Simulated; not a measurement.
Species: CH2O, charge 0, singlet. CH2O (SMILES C=O).
B3LYP-D3(BJ)/def2-TZVP minimum from the program:
```
C
O 1 1.1989
H 1 1.1075 2 122.05
H 1 1.1075 3 115.91 2 180.00
```

Wanted: enthalpy of formation at 298 K (by atomisation, with harmonic B3LYP-D3(BJ) thermal terms and the atoms' measured values of the G2/97 table; no spin-orbit terms), in kcal/mol. UHF or UKS for unpaired electrons; spin-orbit terms are left out. CBS(X,Y): correlation extrapolated as X^-3, Hartree-Fock from the larger set (Q,5: extrapolated as (X+1)exp(-9√X)). A bracket is a step between two methods taken in the basis named. Functionals run without relativity, which enters their misses. Double hybrids freeze cores in their MP2 part. 'core' is core correlation in cc-pwCVTZ, 'X2C' scalar relativity in cc-pVTZ-DK, both at CCSD(T). For partners of very few electrons the exact lower level stands in for a higher one.

Measured: -26.1 kcal/mol, -109.2 kJ/mol (Active Thermochemical Tables 1.112 (ions: stationary electron), as tabulated in the package chemicals); atomic spin-orbit terms, which the calculations lack, would raise the computed values.

How far off this value is PBE/def2-TZVPD, in which direction, and which of these levels come nearer: r2SCAN/def2-TZVPD, PBE0/def2-TZVPD, wB97M-V/def2-TZVPD, B2PLYP/def2-TZVPD, CCSD(T)/CBS(cc-pVQZ,cc-pV5Z) + core + X2C?

PBE gives -37.5 kcal/mol, 11.4 kcal/mol below it. Errors of the others: r2SCAN/def2-TZVPD 1.2; PBE0/def2-TZVPD 2.1; wB97M-V/def2-TZVPD 0.1; B2PLYP/def2-TZVPD 3.5; CCSD(T)/CBS(cc-pVQZ,cc-pV5Z) + core + X2C -0.1; CCSD(T)/CBS(cc-pVQZ,cc-pV5Z) + [CCSDT(Q) - CCSD(T)]/cc-pVQZ + [CCSDTQ - CCSDT(Q)]/cc-pVDZ + core + X2C -0.2 kcal/mol. Nearer than PBE: r2SCAN/def2-TZVPD, PBE0/def2-TZVPD, wB97M-V/def2-TZVPD, B2PLYP/def2-TZVPD, CCSD(T)/CBS(cc-pVQZ,cc-pV5Z) + core + X2C, CCSD(T)/CBS(cc-pVQZ,cc-pV5Z) + [CCSDT(Q) - CCSD(T)]/cc-pVQZ + [CCSDTQ - CCSDT(Q)]/cc-pVDZ + core + X2C.
